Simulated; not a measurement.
Reaction (formal hydrolysis of a C–F bond): `CNC(F)(F)F` + H₂O → `CNC(O)(F)F` + H–F

Computed with an electronic-structure code on PBE0-D4/def2-TZVP structures; ΔE is electronic, products minus reactants. CCSD(T)/CBS is the MP2 limit (def2-TZVPP, def2-QZVPP) plus CCSD(T) − MP2 in def2-TZVPP, frozen cores. This one scheme is used for every species. Functionals use def2-TZVPP. One conformer a species, not always the lowest.

| level | ΔE (kcal/mol) |
| --- | --- |
| r2SCAN0-D4 | -0.5 |
| CCSD(T)/def2-SVP | -1.1 |
| CCSD(T)/def2-TZVPP | -1.4 |
| MP2/CBS(def2) | -2.2 |

(1) What does CCSD(T)/CBS give? (An estimate is asked.)

Largest T1 diagnostic among the species: 0.011.

Results:

(1) The program gave: -1.6 kcal/mol. The listed levels differ from it by 1.1, 0.5, 0.2, -0.6 kcal/mol.

Leaving LDA and LC-ωPBE aside and taking each functional with its dispersion term where it has one, the values, not all of them listed here, spread over 1.7 kcal/mol, from PBE-QIDH to B97M-V. LDA lies −1.1 kcal/mol from PBE without D4. In def2-TZVPP, CCSD(T) changes the Hartree–Fock value by −2.3 kcal/mol (the triples alone add −0.3 kcal/mol) and MP2 changes it by −2.9 kcal/mol.

CCSD(T)/CBS has its own doubt, a few kJ/mol and more with outer-core shells, so smaller differences from it don't rank the levels.

Wall times of runs on species here (2 to 11 atoms): CCSD(T)/def2-QZVPP single point (2 runs), 0.75 to 1.4 s each on 2 threads; PBE0-D4/def2-TZVP vibrational analysis (4 runs), 0.8 s to 2.9 min each on 2 to 4 threads. The processor was Intel Xeon Platinum 8259CL (where recorded). Some hosts were shared with other jobs. The program was a development build.
